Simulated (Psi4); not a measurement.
# doublet [C2H6S2]+ at 3 levels

Wanted: a comparison of 3 runs (UB3LYP/6-31G*, UHSE06/cc-pVDZ, UTPSSh/cc-pVDZ) of doublet [C2H6S2]+. 

The calculation is run with Psi4 1.11.

## (1) The molecule

[C2H6S2]+ has 10 atoms, charge +1, and is taken as a doublet. As SMILES of the parent species, `CSSC`. The coordinates come from a PBE0-D4/def2-TZVP relaxation. This is one conformer, not always the lowest. That shape belongs to the parent species and isn't relaxed for this state.

Bond lengths: C1–S2 1.805 Å, S2–S3 2.027 Å, S3–C4 1.805 Å, C1–H5 1.090 Å, C1–H6 1.089 Å, C1–H7 1.093 Å, C4–H8 1.093 Å, C4–H9 1.090 Å, C4–H10 1.089 Å. Some angles: C1–S2–S3 103.4°, S2–S3–C4 103.4°, S2–C1–H5 111.3°, S2–C1–H6 110.5°, S2–C1–H7 106.2°, S3–C4–H8 106.2°, S3–C4–H9 111.3°, S3–C4–H10 110.6°, H5–C1–H6 110.3°, H5–C1–H7 109.0°.

## (2) The energy at UB3LYP/6-31G(d) (Cartesian functions) (run 1)

The input, input.json:

```json
{
  "schema_name": "qcschema_input",
  "schema_version": 1,
  "molecule": {
    "schema_name": "qcschema_molecule",
    "schema_version": 2,
    "symbols": ["C", "S", "S", "C", "H", "H", "H", "H", "H", "H"],
    "geometry": [-1.98666907, 2.83799069, -0.59942113, 1.39915322, 2.56379143, -0.29082885, 1.82887694, -0.22620022, 2.29960772, 1.72947735, -3.07004906, 0.41933023, -2.80699919, 1.12476499, -1.39537377, -2.84611652, 3.26261215, 1.22208588, -2.32190649, 4.40778619, -1.89785195, 2.07076189, -4.63474229, 1.72229639, -0.11602918, -3.3223275, -0.45958139, 3.20610934, -3.04038036, -1.01440498],
    "molecular_charge": 1,
    "molecular_multiplicity": 2,
    "fix_symmetry": "c1",
    "fix_com": true,
    "fix_orientation": true
  },
  "driver": "energy",
  "model": {
    "method": "b3lyp",
    "basis": "6-31G*"
  },
  "keywords": {
    "reference": "uks",
    "puream": false,
    "e_convergence": 1e-09,
    "d_convergence": 1e-08,
    "scf_type": "pk",
    "dft_radial_points": 99,
    "dft_spherical_points": 590,
    "maxiter": 200
  }
}
```

Run with:

```sh
$ psi4 --qcschema input.json -n 1 --memory 1600MB
```

stdout:

```text
[...]
  Running in c1 symmetry.
[...]
  Nuclear repulsion =  223.208565161918330
[...]
  Multiplicity = 2
[...]
  Nalpha       = 25
  Nbeta        = 24
[...]
    Number of basis functions: 80
[...]
   @UKS iter   1:  -875.66783429217162    1.08854e-01   8.22137e-03 DIIS/ADIIS
[...]
   @UKS iter  14:  -875.88328900111833    0.00000e+00   7.71839e-09 DIIS
[...]
   @S^2 Observed:                7.538158212E-01
[...]
    Orbital Energies [Eh]
    ---------------------
    Alpha Occupied:
       1A    -89.160214     2A    -89.160192     3A    -10.422802
       4A    -10.422797     5A     -8.221512     6A     -8.221459
       7A     -6.185561     8A     -6.185329     9A     -6.183218
      10A     -6.183191    11A     -6.178310    12A     -6.178285
      13A     -1.083963    14A     -0.987920    15A     -0.896167
      16A     -0.819766    17A     -0.675056    18A     -0.656312
      19A     -0.654325    20A     -0.626498    21A     -0.621139
      22A     -0.597985    23A     -0.556409    24A     -0.497840
      25A     -0.492110
    Alpha Virtual:
[...]
  @UKS Final Energy:  -875.88328900111833
   => Energetics <=
    Nuclear Repulsion Energy =            223.2085651619183295
    One-Electron Energy =               -1638.2287036624452412
    Two-Electron Energy =                 590.8833330667863493
    DFT Exchange-Correlation Energy =     -51.7464835673778154
    Empirical Dispersion Energy =           0.0000000000000000
    VV10 Nonlocal Energy =                  0.0000000000000000
    Total Energy =                       -875.8832890011183281
[...]
 Multipole Moments:
 ------------------------------------------------------------------------------------
     Multipole            Electronic (a.u.)      Nuclear  (a.u.)        Total (a.u.)
 ------------------------------------------------------------------------------------
 L = 1.  Multiply by 2.5417464519 to convert [e a0] to [Debye]
 Dipole X            :        -46.9526450           47.2911521            0.3385071
 Dipole Y            :        -33.5786265           33.8068223            0.2281958
 Dipole Z            :        -29.0337326           29.2370867            0.2033541
 Magnitude           :                                                    0.4560847
[...]
```

The result, in JSON:

```text
{
 "driver": "energy",
 "model": {
  "method": "b3lyp",
  "basis": "6-31G*"
 },
 "success": true,
 "return_result": -875.8832890011183,
 "properties": {
  "calcinfo_nbasis": 80,
  "calcinfo_nmo": 80,
  "calcinfo_nalpha": 25,
  "calcinfo_nbeta": 24,
  "calcinfo_natom": 10,
  "nuclear_repulsion_energy": 223.20856516191833,
  "return_energy": -875.8832890011183,
  "scf_one_electron_energy": -1638.2287036624452,
  "scf_two_electron_energy": 590.8833330667863,
  "scf_xc_energy": -51.746483567377815,
  "scf_dipole_moment": [0.3385070908420502, 0.22819583588419334, 0.20335408867178018],
  "scf_total_energy": -875.8832890011183,
  "scf_iterations": 14
 }
}
```

It took 28 s on 1 thread of Intel Xeon Platinum 8488C (Sapphire Rapids), shared host; peak memory 0.82 GiB.

## (3) A single-point energy at UHSE06/cc-pVDZ (run 2)

The input, job.in:

```
memory 1600 MB

molecule {
  1 2
  C
  S 1 R2
  S 2 R3 1 A3
  C 3 R4 2 A4 1 D4
  H 1 R5 2 A5 3 D5
  H 1 R6 5 A6 2 D6
  H 1 R7 6 A7 5 D7
  H 4 R8 3 A8 2 D8
  H 4 R9 8 A9 3 D9
  H 4 R10 9 A10 8 D10

  R2 = 1.804968
  R3 = 2.027452
  A3 = 103.35867
  R4 = 1.804859
  A4 = 103.36621
  D4 = 86.05108
  R5 = 1.089851
  A5 = 111.31384
  D5 = -64.95089
  R6 = 1.089237
  A6 = 110.32211
  D6 = -123.11125
  R7 = 1.092538
  A7 = 109.38333
  D7 = 119.83002
  R8 = 1.092525
  A8 = 106.21137
  D8 = 176.61201
  R9 = 1.089903
  A9 = 108.94166
  D9 = -120.00022
  R10 = 1.089247
  A10 = 110.32405
  D10 = 120.08877
  symmetry c1
  no_reorient
  no_com
}

set basis cc-pVDZ
set reference uks
set puream true
set e_convergence 1e-09
set d_convergence 1e-08
set scf_type pk
set dft_radial_points 99
set dft_spherical_points 590
set maxiter 200

energy("hse06")
print_variables()
```

Run with:

```sh
$ psi4 job.in job.out -n 1
```

job.out:

```text
[...]
  Running in c1 symmetry.
[...]
  Nuclear repulsion =  223.208545354294785
[...]
  Multiplicity = 2
[...]
  Nalpha       = 25
  Nbeta        = 24
[...]
    Number of basis functions: 94
[...]
   @UKS iter   1:  -875.28865024362244    2.13961e-01   7.52332e-03 ADIIS/DIIS
[...]
   @UKS iter  17:  -875.55380257154457   -3.34239e-11   9.92078e-09 DIIS
[...]
   @S^2 Observed:                7.547892981E-01
[...]
    Orbital Energies [Eh]
    ---------------------
    Alpha Occupied:
       1A    -89.311025     2A    -89.310998     3A    -10.455214
       4A    -10.455209     5A     -8.271624     6A     -8.271570
       7A     -6.206806     8A     -6.206518     9A     -6.204642
      10A     -6.204614    11A     -6.199470    12A     -6.199410
      13A     -1.088660    14A     -0.992341    15A     -0.897745
      16A     -0.820253    17A     -0.671290    18A     -0.652399
      19A     -0.649988    20A     -0.620013    21A     -0.615668
      22A     -0.593243    23A     -0.550831    24A     -0.492810
      25A     -0.486530
    Alpha Virtual:
[...]
  @UKS Final Energy:  -875.55380257154457
   => Energetics <=
    Nuclear Repulsion Energy =            223.2085453542947846
    One-Electron Energy =               -1638.3020075650783838
    Two-Electron Energy =                 588.5689472041104864
    DFT Exchange-Correlation Energy =     -49.0292875648714030
    Empirical Dispersion Energy =           0.0000000000000000
    VV10 Nonlocal Energy =                  0.0000000000000000
    Total Energy =                       -875.5538025715445656
[...]
 Multipole Moments:
 ------------------------------------------------------------------------------------
     Multipole            Electronic (a.u.)      Nuclear  (a.u.)        Total (a.u.)
 ------------------------------------------------------------------------------------
 L = 1.  Multiply by 2.5417464519 to convert [e a0] to [Debye]
 Dipole X            :         -3.5785425            4.2369350            0.6583924
 Dipole Y            :          0.8863011           -1.0495484           -0.1632473
 Dipole Z            :          3.7307622           -4.4169881           -0.6862259
 Magnitude           :                                                    0.9649022
[...]
```

Wall time 97 s (1 thread of Intel Xeon Platinum 8488C (Sapphire Rapids), shared host); peak memory 0.98 GiB.

## (4) Energy and gradient at UTPSSh/cc-pVDZ (run 3)

The input, job.inp:

```
memory 1.6 GB

molecule geom {
  1 2
  C     -1.051300     1.501800    -0.317200
  S      0.740400     1.356700    -0.153900
  S      0.967800    -0.119700     1.216900
  C      0.915200    -1.624600     0.221900
  H     -1.485400     0.595200    -0.738400
  H     -1.506100     1.726500     0.646700
  H     -1.228700     2.332500    -1.004300
  H      1.095800    -2.452600     0.911400
  H     -0.061400    -1.758100    -0.243200
  H      1.696600    -1.608900    -0.536800
  symmetry c1
}

set globals {
  basis                cc-pVDZ
  reference            uks
  puream               true
  e_convergence        1e-09
  d_convergence        1e-08
  scf_type             pk
  dft_radial_points    99
  dft_spherical_points 590
  maxiter              200
}

e, wfn = gradient("tpssh", return_wfn=True)
oeprop(wfn, "LOWDIN_CHARGES", "MAYER_INDICES", "WIBERG_LOWDIN_INDICES", title="TPSSH")
print_variables()
```

Run with:

```sh
$ psi4 -n 1 job.inp job.out
```

job.out:

```text
[...]
  Running in c1 symmetry.
[...]
  Nuclear repulsion =  223.208564869706038
[...]
  Multiplicity = 2
[...]
  Nalpha       = 25
  Nbeta        = 24
[...]
    Number of basis functions: 94
[...]
   @UKS iter   1:  -875.64311784417907    2.05154e-01   7.91768e-03 DIIS/ADIIS
[...]
   @UKS iter  16:  -875.93718486933597   -2.61480e-12   9.24196e-09 DIIS
[...]
   @S^2 Observed:                7.537269568E-01
[...]
  @UKS Final Energy:  -875.93718486933597
   => Energetics <=
    Nuclear Repulsion Energy =            223.2085648697060378
    One-Electron Energy =               -1638.3673771777530419
    Two-Electron Energy =                 597.2354132350766349
    DFT Exchange-Correlation Energy =     -58.0137857963657027
    Empirical Dispersion Energy =           0.0000000000000000
    VV10 Nonlocal Energy =                  0.0000000000000000
    Total Energy =                       -875.9371848693359652
[...]
 Multipole Moments:
 ------------------------------------------------------------------------------------
     Multipole            Electronic (a.u.)      Nuclear  (a.u.)        Total (a.u.)
 ------------------------------------------------------------------------------------
 L = 1.  Multiply by 2.5417464519 to convert [e a0] to [Debye]
 Dipole X            :          3.7624096           -4.4607244           -0.6983148
 Dipole Y            :          2.7739004           -3.2889335           -0.5150331
 Dipole Z            :          2.3628532           -2.8013943           -0.4385411
 Magnitude           :                                                    0.9722247
[...]
  -Total Gradient:
     Atom            X                  Y                   Z
    ------   -----------------  -----------------  -----------------
       1        0.008480335330     0.007704584596     0.015739899692
       2        0.000155168893    -0.021752002175    -0.009875624326
       3       -0.022956486417     0.004924163523    -0.004460799721
       4        0.016378291678     0.010612916805    -0.000125649854
       5        0.004418090824     0.005864027061     0.002819389738
       6       -0.003024236686    -0.001272299118    -0.008950401145
       7       -0.002648348471    -0.004387312161     0.004771977193
       8       -0.000339647024     0.002199930020    -0.006647022487
       9        0.006397200699     0.002123316636     0.003991918223
      10       -0.006861954862    -0.006018529422     0.002735287755
[...]
```

Run time: 2.5 min. Hardware: 1 thread of Intel Xeon Platinum 8488C (Sapphire Rapids), shared host; peak memory 1 GiB.

## (5) All runs side by side

| run | level | Cartesian functions | task | energy (Eh) | HOMO energy (eV) | LUMO energy (eV) | ⟨S²⟩ | wall time |
| --- | --- | --- | --- | --- | --- | --- | --- | --- |
| 1 | UB3LYP/6-31G* (Cartesian functions) | yes | energy | -875.883289 | -12.64 | -11.14 | 0.754 | 28 s |
| 2 | UHSE06/cc-pVDZ | no | energy | -875.553803 | -12.43 | -11.31 | 0.755 | 97 s |
| 3 | UTPSSh/cc-pVDZ | no | gradient | -875.937185 | -12.28 | -11.37 | 0.754 | 2.5 min |

## (6) What came out

| quantity | value |
| --- | --- |
| run 3: total energy | -875.93718 Eh |
| run 3: HOMO energy (highest over α and β) | -12.28 eV |
| run 3: LUMO energy (lowest over α and β) | -11.37 eV |
| run 3: ⟨S²⟩ | 0.754 |
| run 3: largest force on an atom | 1.229 eV/Å |

In words: Totals of different functionals can't be ranked against each other. All runs together took 4.6 min, the longest 2.5 min.
